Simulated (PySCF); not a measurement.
C$_{2}$H$_{6}$O, charge -1, doublet, at the geometry of the source list (a state made from the parent by changing its charge; the spin is typed, not shown lowest) (in this run its highest filled SCF level lies above zero, so its values depend strongly on the basis, on diffuse functions most of all). Base run: M06/3-21G in PySCF.

The PySCF input:
```python
from pyscf import gto, scf, dft

mol = gto.Mole()
mol.atom = '''
    C    -0.86930000    0.22680000    0.20460000
    C     0.39090000   -0.35480000   -0.42720000
    O     1.55550000    0.35850000   -0.07850000
    H    -1.74190000   -0.32460000   -0.13350000
    H    -0.98010000    1.27070000   -0.07670000
    H    -0.81650000    0.16210000    1.29060000
    H     0.49360000   -1.41380000   -0.14560000
    H     0.33390000   -0.29170000   -1.51610000
    H     1.63380000    0.36670000    0.88230000
'''
mol.basis = '3-21g'
mol.charge = -1
mol.spin = 1
mol.verbose = 4
mol.build()

mf = dft.UKS(mol)
mf.xc = 'm06'
mf.kernel()
```

The base run was repeated with changes; each row names its change, and settings that it needs were set with it.

```tsv
change	ΔE vs base (µEh)	grid points	electrons on the grid
base	0.0	101168	27.00002
grids.radi_method = mura_knowles	1.4	97064	27.00002
grids.radi_method = gauss_chebyshev	25.0	99080	27.00002
grids.prune = dft.gen_grid.treutler_prune	-40.9	86624	27.00002
grids.level = 2	15.2	65856	27.00002
grids.level = 1	-400	30376	26.99994
grids.level = 7	8.3	560736	27.00000
small_rho_cutoff = 0	0.0	101168	27.00002
grids.radi_method = delley	5.4	109808	27.00002
grids.atom_grid = (150, 974)	8.3	732784	27.00000
grids.atom_grid = (75, 302)	2.3	131352	27.00002
```

Open shells are given as the SCF converged; they aren't shown to be the lowest states, and a large step between rows can be another state.
